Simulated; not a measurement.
The program was given this input:
Input:
```yaml
crystal:
  periodic: [false, false, false]
  atoms:
    - {symbol: C, position_ang: [0.00184574, 0.00147866, 0.33702587]}
    - {symbol: H, position_ang: [0.00789083, 0.00632154, 1.44084271]}
    - {symbol: F, position_ang: [0.02727377, 1.24268325, -0.13386700]}
    - {symbol: F, position_ang: [1.06198689, -0.64643979, -0.13124532]}
    - {symbol: F, position_ang: [-1.09136790, -0.59793163, -0.11966522]}
basis:
  gaussian:
    orbitals: 6-311G__.json
hamiltonian:
  xc: blyp
total_charge: -1
magnetization: {spin_polarized: false, initial_magnetization: 1}
```
The basis file holds 6-311G** in the JSON format of the Basis Set Exchange.

Question: Estimate the number of spherical basis functions that BLYP/6-311G** returns for this input.

Answer: 78
